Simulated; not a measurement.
# r2SCAN0/6-31G(d) (spherical functions) run of C3H6O2 (propionic acid)

Aim: the vertical singlet–triplet gap of C3H6O2 (propionic acid) at r2SCAN0/6-31G* (spherical functions), from 2 runs. 

The calculation is run with an electronic-structure code.

61 further runs of the same task are left out: 61 set aside as unsound or not needed. Runs told in other sessions of the task aren't counted.

### 1 The molecule

C3H6O2 has 11 atoms, charge 0, and is taken as a singlet. SMILES: `CCC(=O)O`. Geometry: relaxed at PBE0-D4/def2-TZVP. This is one conformer, not always the lowest.

Bond lengths: C1–C2 1.514 Å, C2–C3 1.501 Å, C3–O4 1.201 Å, C3–O5 1.346 Å, C1–H6 1.091 Å, C1–H7 1.091 Å, C1–H8 1.091 Å, C2–H9 1.095 Å, C2–H10 1.095 Å, O5–H11 0.967 Å. Some angles: C1–C2–C3 113.0°, C2–C3–O4 126.0°, C2–C3–O5 111.6°, O4–C3–O5 122.4°, C1–C2–H9 111.8°, C1–C2–H10 111.8°, C3–C2–H9 107.3°, C3–C2–H10 107.3°, C2–C1–H6 111.0°, C2–C1–H7 111.0°.

### 2 The energy at r2SCAN0/6-31G(d) (spherical functions)

run.yaml reads:

```yaml
basis:
  gaussian: {orbitals: 6-31G_st_-spherical.json}
crystal:
  periodic: [false, false, false]
  atoms:
    - {symbol: C, position_ang: [-0.783540, 1.128090, 0.546590]}
    - {symbol: C, position_ang: [0.341270, 0.117580, 0.477050]}
    - {symbol: C, position_ang: [0.234880, -0.799450, -0.706330]}
    - {symbol: O, position_ang: [-0.627890, -0.777290, -1.540880]}
    - {symbol: O, position_ang: [1.247060, -1.686370, -0.738830]}
    - {symbol: H, position_ang: [-1.752370, 0.631450, 0.613470]}
    - {symbol: H, position_ang: [-0.800920, 1.756460, -0.344810]}
    - {symbol: H, position_ang: [-0.664880, 1.771580, 1.419910]}
    - {symbol: H, position_ang: [1.320940, 0.603390, 0.424350]}
    - {symbol: H, position_ang: [0.378780, -0.510780, 1.372740]}
    - {symbol: H, position_ang: [1.106680, -2.234670, -1.523290]}
hamiltonian: {xc: {name: r2SCAN0}}
accuracy: high
output: {orbitals: {seedname: orbitals}}
```

The basis set 6-31G* is read from a file made from the Basis Set Exchange's data (not shown).

On the command line:

```
$ dft run run.yaml --threads 1 --pin off --max-ram 3480MiB --events-out events.jsonl --progress --plain --runs-dir runs
```

Standard output:

```text
Warning: RAYON_NUM_THREADS=1 ignored (pool sized by the plan → 1); use --threads N
Functional definition: r2SCAN0
  name "r2SCAN0"
  parameter a = 0.25
  parameter k0 = 0.174
  parameter k1 = 0.065
  parameter a1 = 4.9479
  exchange = (1 - a)*r2scan_x(k0 = k0, k1 = k1, a1 = a1) + a*exact_x
  correlation = r2scan_c
2006 factors; integrals over basis functions are off by at most 3.4e-9 eV
mean field evaluation 1: about -7292.0586 eV, gradient 5.6e1 eV
mean field evaluation 2: about -7289.1664 eV, gradient 6.9e1 eV
mean field evaluation 4: about -7298.0502 eV, gradient 2.5e0 eV
mean field evaluation 8: about -7298.3990 eV, gradient 3.1e-1 eV
mean field evaluation 16: about -7298.3992 eV, gradient 4.0e-5 eV
mean field -7298.39916728 eV, -268.2112223649 hartree, gradient 1.1e-8 eV, S^2 0.000000; 0 other end points of the search recorded, 0 dependent functions left out
reference -7298.39916766 eV, -268.2112223790 hartree; 20, 20 occupied and 62, 62 virtual orbitals, 2006 factors
Total energy: -7298.39916766 eV, -268.2112223790 hartree
```

Run time: 12 s. Hardware: 1 thread of Arm Neoverse V2, shared host; peak memory 0.33 GiB.

### 3 The triplet, same level

job.yaml reads:

```yaml
crystal:
  periodic: [false, false, false]
  atoms:
    - {symbol: C, position_ang: [-0.783540, 1.128090, 0.546590]}
    - {symbol: C, position_ang: [0.341270, 0.117580, 0.477050]}
    - {symbol: C, position_ang: [0.234880, -0.799450, -0.706330]}
    - {symbol: O, position_ang: [-0.627890, -0.777290, -1.540880]}
    - {symbol: O, position_ang: [1.247060, -1.686370, -0.738830]}
    - {symbol: H, position_ang: [-1.752370, 0.631450, 0.613470]}
    - {symbol: H, position_ang: [-0.800920, 1.756460, -0.344810]}
    - {symbol: H, position_ang: [-0.664880, 1.771580, 1.419910]}
    - {symbol: H, position_ang: [1.320940, 0.603390, 0.424350]}
    - {symbol: H, position_ang: [0.378780, -0.510780, 1.372740]}
    - {symbol: H, position_ang: [1.106680, -2.234670, -1.523290]}
basis:
  gaussian:
    orbitals: 6-31G_st_-spherical.json
magnetization:
  spin_polarized: true
  initial_magnetization: 2
hamiltonian:
  xc: {name: r2SCAN0}
accuracy: high
output: {orbitals: {seedname: orbitals}}
```

The basis set 6-31G* is read from a file made from the Basis Set Exchange's data (not shown).

On the command line:

```
$ dft run job.yaml --threads 1 --pin off --max-ram 3480MiB --events-out events.jsonl --progress --plain --runs-dir runs
```

Standard output:

```text
Warning: RAYON_NUM_THREADS=1 ignored (pool sized by the plan → 1); use --threads N
[... 8 set-up lines as earlier in the session ...]
2006 factors; integrals over basis functions are off by at most 3.4e-9 eV
mean field evaluation 1: about -7288.7481 eV, gradient 3.1e1 eV
mean field evaluation 2: about -7289.4966 eV, gradient 2.9e1 eV
mean field evaluation 4: about -7293.0281 eV, gradient 1.8e0 eV
mean field evaluation 8: about -7293.0820 eV, gradient 2.1e-1 eV
mean field evaluation 16: about -7293.0825 eV, gradient 5.9e-4 eV
mean field evaluation 32: about -7293.0825 eV, gradient 9.1e-7 eV
mean field -7293.08250253 eV, -268.0158385392 hartree, gradient 8.1e-8 eV, S^2 2.009759; 2 other end points of the search recorded, 0 dependent functions left out
reference -7293.08250333 eV, -268.0158385687 hartree; 21, 19 occupied and 61, 63 virtual orbitals, 2006 factors
Total energy: -7293.08250333 eV, -268.0158385687 hartree
```

Run time: 27 s. Hardware: 1 thread of Arm Neoverse V2, shared host; peak memory 0.55 GiB.

### 4 Summary of results

Level: r2SCAN0/6-31G* (spherical functions).

| quantity | value |
| --- | --- |
| singlet: total energy | -268.21122 Eh |
| singlet: HOMO energy | -8.08 eV |
| singlet: LUMO energy | 0.81 eV |
| singlet: HOMO–LUMO gap | 8.89 eV |
| triplet: total energy | -268.01584 Eh |
| triplet: HOMO energy (highest over α and β) | -2.63 eV |
| triplet: ⟨S²⟩ | 2.010 |
| vertical energy of the triplet above the singlet | 5.317 eV |

At this shape the triplet lies 5.32 eV (123 kcal/mol) above the singlet.
